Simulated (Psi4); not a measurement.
# CCSD/aug-cc-pVDZ run of CF4 (tetrafluoromethane), part 2 of 2

Psi4 1.11. Earlier steps stand in the parts before.

## (3) The distorted shape at the same level

The input, input.inp:

```
memory 1600 mb

molecule system {
  F     -0.707905     0.256682     1.276860
  C      0.152195     0.216682     0.279060
  F      1.299695    -0.269918     0.707460
  F     -0.464000    -0.786000    -0.966200
  F      0.338795     1.434382    -0.189340
  symmetry c1
}

set globals {
  puream          true
  e_convergence   1e-09
  d_convergence   1e-08
  scf_type        pk
  num_frozen_docc 5
}

energy("ccsd/aug-cc-pVDZ")
```

Started as:

```console
$ psi4 -n 1 input.inp input.out
```

input.out:

```text
Psi4 1.11 release

   => Loading Basis Set <=

    Name: AUG-CC-PVDZ
    Role: ORBITAL
    Keyword: BASIS

         ---------------------------------------------------------
                                   SCF
                              RHF Reference
                        1 Threads,   1525 MiB Core
         ---------------------------------------------------------

  ==> Geometry <==

    Molecular point group: c1
    Full point group: C1

    Geometry (in Angstrom), charge = 0, multiplicity = 1:

       Center              X                  Y                   Z               Mass
    ------------   -----------------  -----------------  -----------------  -----------------
         F           -0.829399158696     0.090000086014     1.059864515919    18.998403162730
         C            0.030700841304     0.050000086014     0.062064515919    12.000000000000
         F            1.178200841304    -0.436599913986     0.490464515919    18.998403162730
         F           -0.585494158696    -0.952681913986    -1.183195484081    18.998403162730
         F            0.217300841304     1.267700086014    -0.406335484081    18.998403162730

  Running in c1 symmetry.

  Rotational constants: A =      0.19156  B =      0.15307  C =      0.15306 [cm^-1]
  Rotational constants: A =   5742.69734  B =   4588.91308  C =   4588.76184 [MHz]
  Nuclear repulsion =  193.204252064749426

  Charge       = 0
  Multiplicity = 1
  Electrons    = 42
  Nalpha       = 21
  Nbeta        = 21

  ==> Algorithm <==

  SCF Algorithm Type is PK.
  DIIS enabled.
  MOM disabled.
  Fractional occupation disabled.
  Guess Type is SAD.
  Energy threshold   = 1.00e-09
  Density threshold  = 1.00e-08
  Integral threshold = 1.00e-12

  ==> Primary Basis <==

  Basis Set: AUG-CC-PVDZ
    Blend: AUG-CC-PVDZ
    Number of shells: 45
    Number of basis functions: 115
    Number of Cartesian functions: 125
    Spherical Harmonics?: true
    Max angular momentum: 2

  ==> Integral Setup <==

  Using in-core PK algorithm.
   Calculation information:
      Number of atoms:                   5
      Number of AO shells:              45
      Number of primitives:            125
      Number of atomic orbitals:       125
      Number of basis functions:       115

      Integral cutoff                 1.00e-12
      Number of threads:                 1

  Performing in-core PK
  Using 44495570 doubles for integral storage.
  We computed 532543 shell quartets total.
  Whereas there are 536130 unique shell quartets.

  ==> DiskJK: Disk-Based J/K Matrices <==

    J tasked:                  Yes
    K tasked:                  Yes
    wK tasked:                  No
    Memory [MiB]:             1144
    Schwarz Cutoff:          1E-12

  Minimum eigenvalue in the overlap matrix is 1.8717932038E-03.
  Reciprocal condition number of the overlap matrix is 2.6772892038E-04.
    Using symmetric orthogonalization.

  ==> Pre-Iterations <==

  SCF Guess: Superposition of Atomic Densities via on-the-fly atomic UHF (no occupation information).

   -------------------------
    Irrep   Nso     Nmo
   -------------------------
     A        115     115
   -------------------------
    Total     115     115
   -------------------------

  ==> Iterations <==

                        Total Energy        Delta E     RMS |[F,P]|

   @RHF iter SAD:  -434.65615510453597   -4.34656e+02   0.00000e+00
   @RHF iter   1:  -435.42699386207579   -7.70839e-01   5.83540e-03 DIIS/ADIIS
   @RHF iter   2:  -435.52367672483274   -9.66829e-02   4.61146e-03 DIIS/ADIIS
   @RHF iter   3:  -435.61336870386481   -8.96920e-02   4.36036e-04 DIIS/ADIIS
   @RHF iter   4:  -435.61508809089264   -1.71939e-03   2.32391e-04 DIIS/ADIIS
   @RHF iter   5:  -435.61548610980026   -3.98019e-04   5.29051e-05 DIIS
   @RHF iter   6:  -435.61552311865353   -3.70089e-05   1.86235e-05 DIIS
   @RHF iter   7:  -435.61552735188917   -4.23324e-06   5.05188e-06 DIIS
   @RHF iter   8:  -435.61552783902289   -4.87134e-07   1.43190e-06 DIIS
   @RHF iter   9:  -435.61552787251435   -3.34915e-08   2.02655e-07 DIIS
   @RHF iter  10:  -435.61552787308119   -5.66843e-10   4.40864e-08 DIIS
   @RHF iter  11:  -435.61552787310785   -2.66596e-11   1.13259e-08 DIIS
   @RHF iter  12:  -435.61552787311018   -2.33058e-12   2.58481e-09 DIIS
  Energy and wave function converged.

  ==> Post-Iterations <==

    Orbital Energies [Eh]
    ---------------------

    Doubly Occupied:

       1A    -26.426458     2A    -26.426449     3A    -26.426416
       4A    -26.331776     5A    -11.665477     6A     -1.815559
       7A     -1.714953     8A     -1.714932     9A     -1.556567
      10A     -1.030074    11A     -0.901118    12A     -0.901109
      13A     -0.865672    14A     -0.771585    15A     -0.771575
      16A     -0.731933    17A     -0.731922    18A     -0.715022
      19A     -0.643103    20A     -0.643103    21A     -0.628041

    Virtual:

      22A      0.067146    23A      0.088864    24A      0.088864
      25A      0.093214    26A      0.130675    27A      0.229710
      28A      0.229715    29A      0.244526    30A      0.244529
      31A      0.253589    32A      0.314720    33A      0.326609
      34A      0.326619    35A      0.336592    36A      0.338960
      37A      0.341293    38A      0.341294    39A      0.380229
      40A      0.383178    41A      0.383198    42A      0.464929
      43A      0.482398    44A      0.486215    45A      0.486221
      46A      0.620886    47A      0.641561    48A      0.641575
      49A      0.707991    50A      0.708001    51A      0.909340
      52A      0.909344    53A      0.963336    54A      1.143744
      55A      1.221517    56A      1.221533    57A      1.360288
      58A      1.360301    59A      1.396549    60A      1.416279
      61A      1.454628    62A      1.454658    63A      1.487246
      64A      1.487264    65A      1.532031    66A      1.536974
      67A      1.536986    68A      1.545356    69A      1.594462
      70A      1.594463    71A      1.668237    72A      1.668251
      73A      1.668744    74A      1.744622    75A      1.811057
      76A      1.826774    77A      1.826782    78A      1.854054
      79A      1.854077    80A      1.917510    81A      1.917545
      82A      2.049164    83A      2.148240    84A      2.299063
      85A      2.299089    86A      2.308161    87A      2.538943
      88A      2.543316    89A      2.543336    90A      2.660548
      91A      2.660555    92A      3.269150    93A      3.438402
      94A      3.438420    95A      3.636784    96A      4.836382
      97A      4.836394    98A      4.839123    99A      4.846386
     100A      4.846398   101A      4.859954   102A      4.894021
     103A      4.894031   104A      4.920218   105A      4.920224
     106A      4.921570   107A      4.981463   108A      5.013247
     109A      5.013256   110A      5.111519   111A      5.111525
     112A      5.112352   113A      5.144446   114A      5.215799
     115A      5.215804

    Final Occupation by Irrep:
              A
    DOCC [    21 ]
    NA   [    21 ]
    NB   [    21 ]

  @RHF Final Energy:  -435.61552787311018

   => Energetics <=

    Nuclear Repulsion Energy =            193.2042520647494257
    One-Electron Energy =                -990.8138761565944606
    Two-Electron Energy =                 361.9940962187348532
    Total Energy =                       -435.6155278731101816

Computation Completed

Properties will be evaluated at   0.000000,   0.000000,   0.000000 [a0]

Properties computed using the SCF density matrix

 Multipole Moments:

 ------------------------------------------------------------------------------------
     Multipole            Electronic (a.u.)      Nuclear  (a.u.)        Total (a.u.)
 ------------------------------------------------------------------------------------

 L = 1.  Multiply by 2.5417464519 to convert [e a0] to [Debye]
 Dipole X            :          0.2337034            0.0182932            0.2519965
 Dipole Y            :          0.3804275            0.0297927            0.4102202
 Dipole Z            :          0.4723935            0.0369813            0.5093748
 Magnitude           :                                                    0.7008891

 ------------------------------------------------------------------------------------

	total time  =          3 seconds =       0.05 minutes
 MINTS: Wrapper to libmints.

   Calculation information:
      Number of threads:                 1
      Number of atoms:                   5
      Number of AO shells:              45
      Number of SO shells:              45
      Number of primitives:            125
      Number of atomic orbitals:       125
      Number of basis functions:       115

      Number of irreps:                  1
      Integral cutoff                 1.00e-12
      Number of functions per irrep: [ 115 ]

 OEINTS: Overlap, kinetic, potential, dipole, and quadrupole integrals
         stored in file 35.

      Computing two-electron integrals...done
      Computed 21977904 non-zero two-electron integrals.
        Stored in file 33.

	Wfn Parameters:
	--------------------
	Wavefunction         = CCSD
	Number of irreps     = 1
	Number of MOs        = 115
	Number of active MOs = 110
	AO-Basis             = NONE
	Semicanonical        = false
	Reference            = RHF
	Print Level          = 1

	IRREP	# MOs	# FZDC	# DOCC	# SOCC	# VIRT	# FZVR
	-----	-----	------	------	------	------	------
	 A	   115	    5	    16	    0	    94	    0
	Transforming integrals...
	IWL integrals will be deleted.
	(OO|OO)...
	Presorting SO-basis two-electron integrals.
	Sorting File: SO Ints (nn|nn) nbuckets = 1
	Constructing frozen core operators
	Starting first half-transformation.
	Sorting half-transformed integrals.
	First half integral transformation complete.
	Starting second half-transformation.
	Two-electron integral transformation complete.
	(OO|OV)...
	Starting second half-transformation.
	Two-electron integral transformation complete.
	(OO|VV)...
	Starting second half-transformation.
	Two-electron integral transformation complete.
	(OV|OO)...
	Starting first half-transformation.
	Sorting half-transformed integrals.
	First half integral transformation complete.
	Starting second half-transformation.
	Two-electron integral transformation complete.
	(OV|OV)...
	Starting second half-transformation.
	Two-electron integral transformation complete.
	(OV|VV)...
	Starting second half-transformation.
	Two-electron integral transformation complete.
	(VV|OO)...
	Starting first half-transformation.
	Sorting half-transformed integrals.
	First half integral transformation complete.
	Starting second half-transformation.
	Two-electron integral transformation complete.
	(VV|OV)...
	Starting second half-transformation.
	Two-electron integral transformation complete.
	(VV|VV)...
	Starting second half-transformation.
	Two-electron integral transformation complete.
	Frozen core energy     =   -417.65978348917491

	Size of irrep 0 of <ab|cd> integrals:     78.075 (MW) /    624.599 (MB)
	Total:                                    78.075 (MW) /    624.599 (MB)

	Size of irrep 0 of <ia|bc> integrals:     13.289 (MW) /    106.315 (MB)
	Total:                                    13.289 (MW) /    106.315 (MB)

	Size of irrep 0 of tijab amplitudes:       2.262 (MW) /     18.096 (MB)
	Total:                                     2.262 (MW) /     18.096 (MB)

	Nuclear Rep. energy          =    193.20425206474943
	SCF energy                   =   -435.61552787311018
	One-electron energy          =   -390.04745999552051
	Two-electron energy          =    178.88746354683548
	Reference energy             =   -435.61552787311052

	total time  =          9 seconds =       0.15 minutes
            **************************
            *                        *
            *        CCENERGY        *
            *                        *
            **************************

    Nuclear Rep. energy (wfn)     =  193.204252064749426
    SCF energy          (wfn)     = -435.615527873110182
    Reference energy    (file100) = -435.615527873110523

    Input parameters:
    -----------------
    Wave function   =     CCSD
    Reference wfn   =     RHF
    Brueckner       =     No
    Memory (Mbytes) =     1600.0
    Maxiter         =     50
    R_Convergence   =     1.0e-07
    E_Convergence   =     1.0e-09
    Restart         =     Yes
    DIIS            =     Yes
    AO Basis        =     NONE
    ABCD            =     NEW
    Cache Level     =     2
    Cache Type      =     LOW
    Print Level     =     1
    Num. of threads =     1
    # Amps to Print =     10
    Print MP2 Amps? =     No
    Analyze T2 Amps =     No
    Print Pair Ener =     No
    Local CC        =     No
    SCS-MP2         =     False
    SCSN-MP2        =     False
    SCS-CCSD        =     False

MP2 correlation energy -0.9656674811035728
                Solving CC Amplitude Equations
                ------------------------------
  Iter             Energy              RMS        T1Diag      D1Diag    New D1Diag    D2Diag
  ----     ---------------------    ---------   ----------  ----------  ----------   --------
     0        -0.965667481103573    0.000e+00    0.000000    0.000000    0.000000    0.161157
     1        -0.940332241198638    9.338e-02    0.013986    0.044807    0.044807    0.156744
     2        -0.963075561153423    3.532e-02    0.012826    0.040038    0.040038    0.170879
     3        -0.969422612103048    1.338e-02    0.015127    0.048332    0.048332    0.177310
     4        -0.969130280202305    2.911e-03    0.015477    0.049610    0.049610    0.178598
     5        -0.969004814274720    1.129e-03    0.015575    0.050116    0.050116    0.178882
     6        -0.969045517532430    3.696e-04    0.015618    0.050383    0.050383    0.178995
     7        -0.969044911875423    1.116e-04    0.015626    0.050434    0.050434    0.178996
     8        -0.969039132216345    3.510e-05    0.015627    0.050449    0.050449    0.178990
     9        -0.969039920084127    9.650e-06    0.015627    0.050454    0.050454    0.178990
    10        -0.969039663516336    3.513e-06    0.015627    0.050455    0.050455    0.178990
    11        -0.969039535601362    1.094e-06    0.015627    0.050455    0.050455    0.178990
    12        -0.969039502542796    3.909e-07    0.015627    0.050455    0.050455    0.178990
    13        -0.969039485297187    1.730e-07    0.015627    0.050455    0.050455    0.178990
    14        -0.969039480274966    4.570e-08    0.015627    0.050455    0.050455    0.178990
    15        -0.969039479735204    2.073e-08    0.015627    0.050455    0.050455    0.178990
    16        -0.969039480180704    6.794e-09    0.015627    0.050455    0.050455    0.178990

    Iterations converged.

    Largest TIA Amplitudes:
              7   4         0.0354984461
             11  11        -0.0197864946
             10  12        -0.0197849241
              7   3        -0.0190927779
              7  14         0.0149485209
             13  16         0.0148532928
             14  15         0.0148488619
             14  11         0.0137088711
             13  12         0.0137027938
              7   0        -0.0128052069

    Largest TIjAb Amplitudes:
     15  15   4   4        -0.0692462538
     15  15   0   4         0.0333614973
     15  15   4   0         0.0333614973
      7  15   4   4         0.0262038706
     15   7   4   4         0.0262038706
     15  15   4   9        -0.0220749870
     15  15   9   4        -0.0220749870
      7   7   4   4        -0.0218375053
     15  15   3   4         0.0217348654
     15  15   4   3         0.0217348654

    SCF energy       (wfn)                    = -435.615527873110182
    Reference energy (file100)                = -435.615527873110523

    Opposite-spin MP2 correlation energy      =   -0.697687621658507
    Same-spin MP2 correlation energy          =   -0.267979859445066
    Singles MP2 correlation energy            =   -0.000000000000000
    MP2 correlation energy                    =   -0.965667481103573
      * MP2 total energy                      = -436.581195354214117

    Opposite-spin CCSD correlation energy     =   -0.732922623159538
    Same-spin CCSD correlation energy         =   -0.236116857021166
    Singles CCSD correlation energy           =    0.000000000000000
    CCSD correlation energy                   =   -0.969039480180704
      * CCSD total energy                     = -436.584567353291220

    Psi4 run time: 0:00:52.34
```

It took 53 s on 1 thread of Intel Xeon 6975P-C (Granite Rapids), shared host; peak memory 1.4 GiB.

## (4) What came out

The summary covers parts 1 to 2.

At CCSD/aug-cc-pVDZ, 5 core orbitals frozen:

| quantity | value |
| --- | --- |
| first shape: total energy | -436.64033 Eh |
| first shape: HOMO energy (Hartree–Fock orbitals) | -18.65 eV |
| first shape: LUMO energy (Hartree–Fock orbitals) | 2.16 eV |
| first shape: HOMO–LUMO gap (Hartree–Fock orbitals) | 20.81 eV |
| first shape: correlation energy (5 core orbitals frozen) | -945.6 mEh |
| first shape: T1 diagnostic | 0.013 |
| distorted shape: total energy | -436.58457 Eh |
| distorted shape: HOMO energy (Hartree–Fock orbitals) | -17.09 eV |
| distorted shape: LUMO energy (Hartree–Fock orbitals) | 1.83 eV |
| distorted shape: HOMO–LUMO gap (Hartree–Fock orbitals) | 18.92 eV |
| distorted shape: correlation energy (5 core orbitals frozen) | -969.0 mEh |
| distorted shape: T1 diagnostic | 0.016 |
| energy change with the C2–F4 bond stretched from 1.318 to 1.713 Å | 1.517 eV |

In words: With the C2–F4 bond stretched from 1.318 to 1.713 Å the energy rises by 1.52 eV (35 kcal/mol). The first shape isn't relaxed at this level, so the change isn't measured from a minimum.
